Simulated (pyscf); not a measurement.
Routes from `[Cl][GeH3]` + `[H][H]`

The steps listed break two or three bonds and form two. Each was searched with GFN2-xTB (tblite) first. Structures and frequencies: ωB97X-D3(BJ)/def2-SVP in PySCF. Energies: ωB97M-D3(BJ)/def2-TZVP, eV, from the separated reactants, singlet surface; ΔG‡ with ideal gas, 1 atm, RRHO with modes under 100 cm⁻¹ raised to 100, one conformer, R ln 2 for chiral ones without a mode under 150 cm⁻¹.

```tsv
products	type	ΔE‡	ΔE	ΔG‡ 298 K	ΔG‡ 900 K	ν‡ (cm⁻¹)
GeH₄ + HCl	four-centre exchange	2.31	+0.50	2.62	3.28	1103i
Cl–GeH: [singlet] + H₂ + H₂	multi-bond step	3.02	+1.28	3.23	3.83	1829i
```

Plain bond fissions and candidates not yet searched are not listed, and one of them may be faster. Each barrier is that of the saddle found; lower ones may exist. Elements up to Kr have no core potential and no relativistic terms here.
